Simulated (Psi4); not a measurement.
**C3H7Cl (SMILES CCCCl) at DSD-PBEP86/6-31G(d) (density fitting for correlation, spherical functions)**

Aim: the energy change on altering one bond length of C3H7Cl at DSD-PBEP86/6-31G* (density fitting for correlation, spherical functions), from 2 runs. Input form: a Python script.

Program for the calculation: Psi4 1.11.

2 further runs of the same task are left out: 1 that didn't finish, 1 set aside as unsound or not needed.

**1. The molecule**

C3H7Cl: 11 atoms, total charge 0, spin state singlet. SMILES: `CCCCl`. The shape is that of a PBE0-D4/def2-TZVP optimisation. This is one conformer, not always the lowest.

Bond lengths: C1–C2 1.517 Å, C2–C3 1.511 Å, C3–Cl4 1.790 Å, C1–H5 1.091 Å, C1–H6 1.092 Å, C1–H7 1.094 Å, C2–H8 1.094 Å, C2–H9 1.097 Å, C3–H10 1.089 Å, C3–H11 1.091 Å. Some angles: C1–C2–C3 114.0°, C2–C3–Cl4 112.2°, C1–C2–H8 110.4°, C1–C2–H9 109.9°, C3–C2–H8 109.0°, C3–C2–H9 106.7°, C2–C1–H5 111.0°, C2–C1–H6 111.0°, C2–C1–H7 111.1°, C2–C3–H10 111.6°.

**2. The energy at DSD-PBEP86/6-31G(d) (density fitting for correlation, spherical functions)**

Input file c3h7cl.xyz:

```xyz
11
C3H7Cl
C     -0.811400     1.004000     0.042600
C     -0.136300    -0.246800     0.573600
C      0.973200    -0.768100    -0.310500
Cl     0.367700    -1.319700    -1.901800
H     -1.275800     0.816000    -0.927000
H     -1.588000     1.349300     0.727700
H     -0.090500     1.816700    -0.083200
H     -0.872100    -1.041800     0.726600
H      0.310900    -0.042500     1.554000
H      1.471500    -1.627200     0.136700
H      1.716000     0.003200    -0.518100
```

Input file calc.py:

```python
import psi4

psi4.set_memory('1600 MB')
psi4.set_num_threads(1)
psi4.core.set_output_file('run.log', False)

with open('c3h7cl.xyz') as f:
    atoms = ''.join(f.readlines()[2:])
molecule = psi4.geometry('0 1\n' + atoms + 'symmetry c1\nno_reorient\nno_com')

options = {'basis': '6-31G*', 'reference': 'rks', 'puream': True, 'e_convergence': 1e-09, 'd_convergence': 1e-08, 'scf_type': 'pk', 'dft_radial_points': 99, 'dft_spherical_points': 590, 'num_frozen_docc': 8}
psi4.set_options(options)

energy_value = psi4.energy("dsd-pbep86")
print(f'total energy {energy_value:.8f} hartree = {energy_value * 27.211386:.5f} eV')
```

The run is started by

```
$ python calc.py
```

run.log:

```text
[...]
  Running in c1 symmetry.
[...]
  Nuclear repulsion =  163.291933760511938
[...]
  Multiplicity = 1
[...]
  Nalpha       = 21
  Nbeta        = 21
[...]
    Number of basis functions: 74
[...]
   @RKS iter   1:  -577.70496119537938   -4.43873e-01   5.24351e-03 DIIS/ADIIS
[...]
   @RKS iter  11:  -577.79549182250230   -2.95586e-12   4.21388e-09 DIIS
[...]
    Orbital Energies [Eh]
    ---------------------
    Doubly Occupied:
       1A   -103.647160     2A    -10.917543     3A    -10.867395
       4A    -10.847327     5A    -10.161121     6A     -7.727466
       7A     -7.722035     8A     -7.721955     9A     -1.050279
      10A     -0.953244    11A     -0.842282    12A     -0.737385
      13A     -0.594200    14A     -0.583210    15A     -0.536052
      16A     -0.499196    17A     -0.468710    18A     -0.457046
      19A     -0.439451    20A     -0.385435    21A     -0.383744
[...]
  @RKS Final Energy:  -577.79549182250230
   => Energetics <=
    Nuclear Repulsion Energy =            163.2919337605119381
    One-Electron Energy =               -1117.5488561109452803
    Two-Electron Energy =                 389.8741908123416806
    DFT Exchange-Correlation Energy =     -13.4127602844106573
    Empirical Dispersion Energy =           0.0000000000000000
    VV10 Nonlocal Energy =                  0.0000000000000000
    Total Energy =                       -577.7954918225022993
[...]
 Multipole Moments:
 ------------------------------------------------------------------------------------
     Multipole            Electronic (a.u.)      Nuclear  (a.u.)        Total (a.u.)
 ------------------------------------------------------------------------------------
 L = 1.  Multiply by 2.5417464519 to convert [e a0] to [Debye]
 Dipole X            :        -11.2858809           11.4817870            0.1959061
 Dipole Y            :         40.4245649          -40.1124606            0.3121043
 Dipole Z            :         55.3944538          -54.5747236            0.8197302
 Magnitude           :                                                    0.8987469
[...]
```

Standard output:

```text
total energy -578.07053187 hartree = -15730.10038 eV
```

It took 27 s on 1 thread of Intel Xeon Platinum 8259CL at 2.50GHz (Skylake/Cascade Lake), shared host; peak memory 0.88 GiB.

**3. The distorted shape at the same level**

Input file c3h7cl.xyz:

```xyz
11
C3H7Cl
C     -1.060554     1.433557    -0.181004
C     -0.385454     0.182757     0.349996
C      0.724046    -0.338543    -0.534104
Cl     0.118546    -0.890143    -2.125404
H     -1.524954     1.245557    -1.150604
H     -1.837154     1.778857     0.504096
H     -0.339654     2.246257    -0.306804
H     -1.121254    -0.612243     0.502996
H      0.061746     0.387057     1.330396
H      1.471500    -1.627200     0.136700
H      1.466846     0.432757    -0.741704
```

Input file calc.py:

```python
import psi4

psi4.set_memory(1600000000)
psi4.set_num_threads(1)
psi4.set_output_file('c3h7cl.out', False)

with open('c3h7cl.xyz') as f:
    atoms = ''.join(f.readlines()[2:])
molecule = psi4.geometry('0 1\n' + atoms + 'symmetry c1')

options = {'basis': '6-31G*', 'reference': 'rks', 'puream': True, 'e_convergence': 1e-09, 'd_convergence': 1e-08, 'scf_type': 'pk', 'dft_radial_points': 99, 'dft_spherical_points': 590, 'num_frozen_docc': 8}
psi4.set_options(options)

e, wfn = psi4.energy('dsd-pbep86', molecule=molecule, return_wfn=True)
print(f'total energy {e:.8f} hartree = {e * 27.211386:.5f} eV')
```

The run is started by

```
$ python calc.py
```

c3h7cl.out:

```text
[...]
  Running in c1 symmetry.
[...]
  Nuclear repulsion =  161.242577494813418
[...]
  Multiplicity = 1
[...]
  Nalpha       = 21
  Nbeta        = 21
[...]
    Number of basis functions: 74
[...]
   @RKS iter   1:  -577.61152334296798   -5.92097e-01   5.37092e-03 ADIIS/DIIS
[...]
   @RKS iter  11:  -577.71274060231849   -5.91172e-12   7.86654e-09 DIIS
[...]
    Orbital Energies [Eh]
    ---------------------
    Doubly Occupied:
       1A   -103.655782     2A    -10.965193     3A    -10.873091
       4A    -10.853382     5A    -10.169442     6A     -7.735835
       7A     -7.730285     8A     -7.730212     9A     -1.050713
      10A     -0.958877    11A     -0.833038    12A     -0.730226
      13A     -0.592388    14A     -0.555644    15A     -0.529715
      16A     -0.502542    17A     -0.466130    18A     -0.446164
      19A     -0.440912    20A     -0.391685    21A     -0.359841
[...]
  @RKS Final Energy:  -577.71274060231849
   => Energetics <=
    Nuclear Repulsion Energy =            161.2425774948134176
    One-Electron Energy =               -1113.2552839918093923
    Two-Electron Energy =                 387.6718391446393071
    DFT Exchange-Correlation Energy =     -13.3718732499617943
    Empirical Dispersion Energy =           0.0000000000000000
    VV10 Nonlocal Energy =                  0.0000000000000000
    Total Energy =                       -577.7127406023184903
[...]
 Multipole Moments:
 ------------------------------------------------------------------------------------
     Multipole            Electronic (a.u.)      Nuclear  (a.u.)        Total (a.u.)
 ------------------------------------------------------------------------------------
 L = 1.  Multiply by 2.5417464519 to convert [e a0] to [Debye]
 Dipole X            :          1.3784296           -1.3574993            0.0209302
 Dipole Y            :         -4.8009442            5.2872770            0.4863328
 Dipole Z            :         -7.2015666            7.8795913            0.6780247
 Magnitude           :                                                    0.8346707
[...]
```

Standard output:

```text
total energy -577.99482692 hartree = -15728.04034 eV
```

It took 27 s on 1 thread of Intel Xeon Platinum 8259CL at 2.50GHz (Skylake/Cascade Lake), shared host; peak memory 0.87 GiB.

**4. What came out**

Level: DSD-PBEP86/6-31G* (density fitting for correlation, spherical functions), 8 core orbitals frozen.

| quantity | value |
| --- | --- |
| first shape: total energy | -578.07053 Eh |
| first shape: HOMO energy (SCF part's orbitals) | -10.44 eV |
| first shape: LUMO energy (SCF part's orbitals) | 3.87 eV |
| first shape: HOMO–LUMO gap (SCF part's orbitals) | 14.31 eV |
| distorted shape: total energy | -577.99483 Eh |
| distorted shape: HOMO energy (SCF part's orbitals) | -9.79 eV |
| distorted shape: LUMO energy (SCF part's orbitals) | 2.05 eV |
| distorted shape: HOMO–LUMO gap (SCF part's orbitals) | 11.84 eV |
| energy change with the C3–H10 bond stretched from 1.089 to 1.634 Å | 2.060 eV |

In words: With the C3–H10 bond stretched from 1.089 to 1.634 Å the energy rises by 2.06 eV (48 kcal/mol). The first shape isn't relaxed at this level, so the change isn't measured from a minimum.
